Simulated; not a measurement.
Basis-set extrapolation for `C[CH]C#N` radical (PBE0-D4/def2-TZVP geometry, frozen core, the Gaussian-basis code of the program). Multiplicity 2, UHF reference.

```json
{"": "HF", "cc-pV(T+d)Z": "-170.405006", "cc-pV(Q+d)Z": "-170.416093"}
{"": "MP2 correlation", "cc-pV(T+d)Z": "-0.632098", "cc-pV(Q+d)Z": "-0.673825"}
{"": "CCSD(T) correlation", "cc-pV(T+d)Z": "-0.703107", "cc-pV(Q+d)Z": "-0.740468"}
```

Energies in hartree. Use E(X) = E(∞) + A·exp(−5.46·√X) for Hartree–Fock and E(X) = E(∞) + B·X^(−3.05) for correlation, with X = 3 and 4.

What is the CCSD(T) energy at the basis-set limit?

HF limit: -170.416093 + (-0.011087) × 0.30130 = -170.41943. Correlation limit: -0.740468 + (-0.037361) × 0.71189 = -0.76706. Total: -171.18649 hartree, 205.8 kJ/mol below CCSD(T)/cc-pV(T+d)Z.

The UHF reference is spin-contaminated (⟨S²⟩ = 0.92, T1 = 0.030).

Wall time of a run on this molecule: PBE0-D4/def2-TZVP vibrational analysis, 82 s. It ran on 2 threads of AMD EPYC 7R13. Shared host; development build.
